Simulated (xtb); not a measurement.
xtb input (GFN2-xTB):

```bash
xtb mol.xyz --gfn 2 --ohess tight --chrg 0 --uhf 1
```
mol.xyz:
```
4

C     -0.23582325    -0.01531202     0.24772329
F     -0.20651576     1.10259134    -0.57535788
F     -0.25917284    -1.11291254    -0.55947188
H      0.70946836    -0.00831908     0.84012757
```

End of the output:

```
optimized geometry written to: xtbopt.xyz

           -------------------------------------------------
          | TOTAL ENERGY              -12.022573848498 Eh   |
          | TOTAL ENTHALPY            -12.000649579102 Eh   |
          | TOTAL FREE ENERGY         -12.029242700140 Eh   |
          | GRADIENT NORM               0.000090596017 Eh/α |
          | HOMO-LUMO GAP              12.176869879543 eV   |
           -------------------------------------------------

------------------------------------------------------------------------
------------------------------------------------------------------------
 total:
 SCF:
 ANC optimizer:
 analytical hessian:
```
